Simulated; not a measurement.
# Group exchange: C3H4O2S + H2O2 → C2H2O3S + CH4O

Species: C3H4O2S `C#CS(C)(=O)=O`, singlet; H2O2 (hydrogen peroxide) `OO`, singlet; C2H2O3S `C#CS(=O)(=O)O`, singlet; CH4O (methanol) `CO`, singlet. The partners trade CH3 for OH: S–CH3 and O–OH bonds give way to S–OH and O–CH3.

Shapes, held fixed at every level: PBE0-D4/def2-TZVP. Flexible molecules stand in one conformer, not always the lowest. Programs: an electronic-structure code. The zero-point and thermal change to 298 K, harmonic and unscaled (PBE0-D4/def2-TZVP), is +3.3 kJ/mol.

```tsv
level	kind	ΔH(298 K) (kJ/mol)	less CCSD(T)/CBS estimate	core time (sum over the molecules)
HF/def2-SVP	Hartree–Fock	-251.9	-7.8	–
SPW92/def2-TZVPP	LDA	-244.7	-0.6	10 s
PBE-D4/def2-TZVPP	GGA	-225.7	+18.4	21 s
PBE0-D4/def2-TZVPP	global hybrid	-239.7	+4.4	23 s
wB97M-V/def2-TZVPP	range-separated hybrid	-242.6	+1.5	84 s
CCSD(T)/def2-SVP	coupled cluster or CI	-223.3	+20.8	41 s
CCSD/def2-TZVPP	coupled cluster or CI	-246.7	-2.6	–
CCSD(T)/CBS estimate	coupled cluster or CI	-244.1	0.0	24 min
```

The highest level, CCSD(T)/CBS estimate, gives ΔH(298 K) = -244.1 kJ/mol; the levels span -251.9 to -223.3. The column of differences is taken from that level and isn't an error. No measured value is set beside it here. The CBS estimate extrapolates MP2 from def2-TZVPP and def2-QZVPP and adds CCSD(T) − MP2 in the triple-zeta set, cores frozen. Core time is wall time times threads, on shared x86 and Arm servers, and rough.

Timing: 28 of the runs behind this (inputs of 4 to 10 atoms) took 0.2 s to 2.7 min of wall time each (median 2.2 s), on 2 to 4 threads of Arm Neoverse V1 or Arm Neoverse V2 (where recorded). For example: PBE-D4/def2-TZVPP single point (4 runs), 0.55 to 2.1 s each; PBE0-D4/def2-TZVP vibrational analysis (4 runs), 4 s to 2 min each. The times give a sense of scale, and aren't a controlled comparison. Some hosts were shared with other jobs. The program was a development build.
